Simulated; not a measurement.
Two isomers of C4H6F2: A = `F[C@@H]1CC[C@H]1F`, B = `C/C(F)=C/CF`.

Program: an electronic-structure code. Geometries: PBE0-D4/def2-TZVP. ΔE: electronic, gas phase. CBS: MP2 limit from def2 TZ/QZ plus the TZ coupled-cluster correction, frozen cores. DFT in def2-TZVPP. B3LYP here is the variant with VWN-RPA as its local correlation; programs differ in this. One conformer a species, not always the lowest.

Task: Which is lower in electronic energy at CCSD(T)/CBS, and by how much? (Estimate.)

Result: The calculation gave: B, by 11.1 kJ/mol.

Task: Give E(B) − E(A) in kJ/mol with BLYP-D4, CCSD/def2-TZVPP, B3LYP, ωB97M-V, r2SCAN-D4, B3LYP-D4, PBE0-D4. (Best estimate.)

Result: The calculation gave: BLYP-D4 -37.1, CCSD/def2-TZVPP -8.5, B3LYP -29.6, ωB97M-V -7.3, r2SCAN-D4 -16.1, B3LYP-D4 -27.1, PBE0-D4 -2.7. None reverses the order clearly.

Task: Does the order hold for the free energy at 298.15 K (harmonic terms from PBE0-D4)? (Best estimate.)

Result: Computed: Yes: G(B) − G(A) = -23.3 kJ/mol, for one conformer each.

Largest T1 diagnostic: 0.011.

From PBE to PBE0 (25 % exact exchange), in def2-TZVPP and without D4, E(B) − E(A) moves by +10.7 kJ/mol. In def2-TZVPP, CCSD(T) changes the Hartree–Fock value by +12.9 kJ/mol (the triples alone add −1.3 kJ/mol) and MP2 changes it by +17.9 kJ/mol.

Wall times of runs on species here (12 atoms): BLYP-D4/def2-TZVPP single point (2 runs), 0.85 to 2.1 s each; B3LYP-D4/def2-TZVPP single point (2 runs), 1.7 to 4.8 s each; wB97M-V/def2-TZVPP single point (2 runs), 3.6 to 12 s each; CCSD(T)/def2-TZVPP single point (2 runs), 78 s to 5.3 min each. They ran on 4 threads of AMD EPYC 9R45 or Arm Neoverse V1. The hosts were shared with other jobs. The program was a development build.
